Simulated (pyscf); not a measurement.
This saddle point was located with ωB97X-D3(BJ)/def2-SVP in PySCF.

```xyz
7

Cl    -0.0599     1.6012     0.3549
Ge     0.4428     0.0291    -1.1294
Cl     1.5553    -1.3973     0.1465
H     -1.7984    -0.1092     1.2672
O     -1.2943    -0.8436    -0.7237
H     -1.6770    -0.4664     0.3968
H     -1.1594    -1.8038    -0.6150
```
Charge 0, spin multiplicity 2.

Surface: doublet, charge 0. Lowest wavenumbers (cm⁻¹): 2133i, 131, 141, 154, 162.

What reaction is this the transition state of?

Cl–Ge:–Cl [singlet] + H• + H₂O <-> HO–Ge•(Cl)–Cl + H₂, a hydrogen abstraction by the H atom from water bound to Ge, read from left to right: H–O broken and Ge–O, H–H formed. At ωB97M-D3(BJ)/def2-TZVP it lies -0.01 eV from the left side and +1.80 eV from the right (each side as separated species at their lowest minima found). On the reactant side the descent ends in a bound adduct (not fully relaxed), 0.70 eV under the separated species and 0.66 eV under the saddle at ωB97X-D3(BJ)/def2-TZVP. At ωB97M-D3(BJ) the saddle lies under the separated reactants, which points to a path from their complex (located at ωB97X-D3(BJ) alone). This is the saddle that the search found; another between the same sides may lie lower. Elements up to Kr have no core potential and no relativistic terms here.
